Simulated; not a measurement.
in.yaml

```yaml
crystal:
  periodic: [false, false, false]
  atoms:
    - {symbol: Be, position_ang: [0.000000, 0.000000, 1.052730]}
    - {symbol: Be, position_ang: [0.000000, 0.000000, -1.052730]}
    - {symbol: H, position_ang: [0.000000, 0.000000, 2.400248]}
    - {symbol: H, position_ang: [0.000000, 0.000000, -2.400248]}
basis:
  gaussian: {orbitals: "6-31++G**"}
total_charge: 1
magnetization: {spin_polarized: false, initial_magnetization: 1}
correlation: {method: ccsdt, electrons: outside_noble_gas, diis_vectors: 1}
output: {forces: true}
```

```sh
$ dft run in.yaml --threads 1 --pin off --events-out ev --progress --plain --max-ram 2393MiB
```

Output:

```
798 factors; integrals over basis functions are off by at most 2.5e-7 eV
mean field evaluation 1: about -816.8683 eV, gradient 7.8e0 eV
mean field evaluation 2: about -816.8682 eV, gradient 7.8e0 eV
mean field evaluation 4: about -817.9838 eV, gradient 1.5e0 eV
mean field evaluation 8: about -818.0357 eV, gradient 8.1e-4 eV
mean field evaluation 16: about -818.0371 eV, gradient 8.7e-2 eV
mean field evaluation 32: about -814.2551 eV, gradient 2.6e-1 eV
mean field evaluation 64: about -814.6831 eV, gradient 1.2e-1 eV
mean field -818.03565850 eV, -30.0622559655 hartree, gradient 4.3e-6 eV, S^2 0.750000; 1 other end points of the search recorded, 0 dependent functions left out
determinant -818.03565850 eV, -30.0622559655 hartree, with singles and doubles -820.10305685 eV, -30.1382314533 hartree
determinant -814.68093231 eV, -29.9389720517 hartree, with singles and doubles -817.44810497 eV, -30.0406637715 hartree
2 core orbitals not correlated: weight in the atoms' cores, before any rotation towards them, 1.000 or more for the frozen orbitals, at most 0.000 for the correlated occupied ones
reference -818.03565850 eV, -30.0622559655 hartree; 3, 2 occupied and 45, 46 virtual orbitals, 798 factors
second order -1.48199313 eV of doubles, -0.01302582 eV of singles
cycle   1  -1.82741990 eV  change   -3.3e-1 eV  update   5.4e-2
cycle   2  -2.02228078 eV  change   -1.9e-1 eV  update   3.1e-2
cycle   3  -2.05855626 eV  change   -3.6e-2 eV  update   1.9e-2
...
cycle  21  -2.08148241 eV  change    1.5e-6 eV  update   2.6e-6
cycle  22  -2.08148133 eV  change    1.1e-6 eV  update   1.8e-6
cycle  23  -2.08148025 eV  change    1.1e-6 eV  update   1.3e-6
cycle  24  -2.08147947 eV  change    7.8e-7 eV  update   9.2e-7
cycle  25  -2.08147900 eV  change    4.6e-7 eV  update   6.4e-7
cycle  26  -2.08147871 eV  change    2.9e-7 eV  update   4.7e-7
cycle  27  -2.08147842 eV  change    2.9e-7 eV  update   3.5e-7
cycle  28  -2.08147818 eV  change    2.4e-7 eV  update   2.6e-7
cycle  29  -2.08147800 eV  change    1.9e-7 eV  update   1.9e-7
cycle  30  -2.08147792 eV  change    8.0e-8 eV  update   1.4e-7
the calculation of the forces begins
Total energy: -820.11713642 eV, -30.1387488681 hartree
Atom 0 at     0.000000     0.000000     1.052730 Å, force    -0.000000    -0.000000     1.923089 eV/Å
Atom 1 at     0.000000     0.000000    -1.052730 Å, force     0.000000    -0.000000    -1.923089 eV/Å
Atom 2 at     0.000000     0.000000     2.400248 Å, force    -0.000000    -0.000000    -0.347077 eV/Å
Atom 3 at     0.000000     0.000000    -2.400248 Å, force    -0.000000     0.000000     0.347077 eV/Å
Dipole moment:    -0.000000     0.000000     0.000000 e Å
```

Forces (eV/Å):
```
Be   0.000  0.000  1.923
Be   0.000  0.000 -1.923
H    0.000  0.000 -0.347
H    0.000  0.000  0.347
```

The T1 diagnostic is 0.051.

Ran on 1 thread of Arm Neoverse N1, shared host: 95 s wall, 0.59 GiB peak host memory.
